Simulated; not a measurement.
**Appearance energy of a fragment ion: C5H8O → C2H3O+ + C3H5 + e⁻**

Species: C5H8O (cyclopropyl methyl ketone) `CC(=O)C1CC1`, singlet; C2H3O+ `CC#[O+]`, singlet; C3H5 (cyclopropyl) `[CH]1CC1`, doublet. 

Shapes, held fixed at every level: PBE0-D4/def2-TZVP. Flexible molecules stand in one conformer, not always the lowest. Programs: an electronic-structure code. Electronic energies: no zero-point or thermal term.

Q: Estimate ΔE of this reaction.

A: The highest level, CCSD(T)/CBS estimate, gives ΔE = +11.29 eV; the levels span +9.86 to +11.29. The column of differences is taken from that level and isn't an error. No measured value is set beside it here. Open shells run unrestricted unless RO is named. The CBS estimate extrapolates MP2 from def2-TZVPP and def2-QZVPP and adds CCSD(T) − MP2 in the triple-zeta set, cores frozen. The onset seen in experiment also holds zero-point changes and kinetic shifts. Core time is wall time times threads, on shared x86 and Arm servers, and rough.

```json
{"level": "HF/def2-SVP", "kind": "Hartree–Fock", "ΔE (eV)": "+9.86", "less CCSD(T)/CBS estimate": "-1.43", "core time (sum over the molecules)": "–"}
{"level": "r2SCAN-D4/def2-TZVPP", "kind": "meta-GGA", "ΔE (eV)": "+11.04", "less CCSD(T)/CBS estimate": "-0.25", "core time (sum over the molecules)": "34 s"}
{"level": "BHLYP-D4/def2-TZVPP", "kind": "global hybrid", "ΔE (eV)": "+11.11", "less CCSD(T)/CBS estimate": "-0.18", "core time (sum over the molecules)": "21 s"}
{"level": "wB97M-V/def2-TZVPP", "kind": "range-separated hybrid", "ΔE (eV)": "+11.19", "less CCSD(T)/CBS estimate": "-0.10", "core time (sum over the molecules)": "69 s"}
{"level": "B2PLYP/def2-TZVPP", "kind": "double hybrid", "ΔE (eV)": "+10.99", "less CCSD(T)/CBS estimate": "-0.30", "core time (sum over the molecules)": "46 s"}
{"level": "MP2/def2-SVP", "kind": "perturbation theory", "ΔE (eV)": "+10.94", "less CCSD(T)/CBS estimate": "-0.35", "core time (sum over the molecules)": "–"}
{"level": "CCSD(T)/def2-TZVPP", "kind": "coupled cluster or CI", "ΔE (eV)": "+11.11", "less CCSD(T)/CBS estimate": "-0.18", "core time (sum over the molecules)": "41 min"}
{"level": "CCSD(T)/CBS estimate", "kind": "coupled cluster or CI", "ΔE (eV)": "+11.29", "less CCSD(T)/CBS estimate": "0.00", "core time (sum over the molecules)": "44 min"}
```

Timing: 21 of the runs behind this (inputs of 6 to 14 atoms) took 0.55 s to 9.8 min of wall time each (median 5.5 s), on 2 to 4 threads of Intel Xeon Platinum 8488C (where recorded). Of these: BHLYP-D4/def2-TZVPP single point (3 runs), 1.1 to 3.7 s each; CCSD(T)/def2-SVP single point (3 runs), 0.55 to 12 s each; r2SCAN-D4/def2-TZVPP single point (3 runs), 1.9 to 5.5 s each; wB97M-V/def2-TZVPP single point (3 runs), 4 to 12 s each; CCSD(T)/def2-TZVPP single point (3 runs), 7 s to 9.8 min each; PBE0-D4/def2-TZVP vibrational analysis (3 runs), 27 s to 3.8 min each. Each time covers all that its run computed. Some hosts were shared, so the times are rough. The program was a development build.
